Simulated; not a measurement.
Molecule: allene, C3H4, net charge 0, singlet state. SMILES: C=C=C
Geometry: optimised at B3LYP-D3(BJ)/def2-TZVP.

B3LYP/6-311+G** beside other levels, property by property. Terms: no dispersion term unless named; 6-311+G** with 5d; atomisation electronic, to ground-state atoms; no spin-orbit coupling; frozen cores in correlated levels; non-relativistic; open shells spin-unrestricted. CBS marks a two-point X^-3 extrapolation of the correlation energy; Hartree-Fock from the larger set. The bracket is a focal-point correction in the basis named. First-principles rows: single points at B3LYP-D3(BJ) geometries, with unscaled harmonic terms from B3LYP/6-31G* at its own minima, enthalpies of formation by atomisation with measured atoms. Sets without +, aug- or the D of def2-TZVPD hold no diffuse functions, which anions need.

Measured values: Active Thermochemical Tables 1.112 (ions: stationary electron), as tabulated in the package chemicals; they hold spin-orbit and core effects, anharmonicity. Coupled cluster is a level with limits of its own, used here on species with T1 under 0.025 (0.045 for open shells) and stable references: RI-MP2/CBS(aug-cc-pVTZ,aug-cc-pVQZ)+[CCSD(T)-MP2]/aug-cc-pVTZ.

```tsv
property	B3LYP/6-311+G**	HF/STO-3G	PBE0/def2-TZVPD	wB97X-V/def2-TZVPD	to compare with
deprotonation enthalpy (C-H bond) at 298 K, to [CH-]=C=C + H+ (kcal/mol)	382.3	489.7	384.0	385.8	383.0 coupled cluster
atomisation energy (kcal/mol)	699.6	602.2	708.8	701.0	701.6 coupled cluster
enthalpy of formation at 298 K (kcal/mol)	49.8	147.2	40.6	48.4	45.4 measured
```

As the rows show:
- deprotonation enthalpy (C-H bond) at 298 K, to [CH-]=C=C + H+: B3LYP/6-311+G** lies 0.7 kcal/mol below coupled cluster.
- atomisation energy: B3LYP/6-311+G** lies 2.0 kcal/mol below coupled cluster.
- enthalpy of formation at 298 K: B3LYP/6-311+G** lies 4.4 kcal/mol above the measured value.

The properties are those with a value to compare with, at most eight drawn at random. No case is left out for the size of its miss. Left out are saddle points of the reference geometry, anions that the best level run finds unbound, excited spin states, species near biochemistry, cases with under five habitual levels, runs that failed or whose electronic state is in doubt, and table entries that another table contradicts.
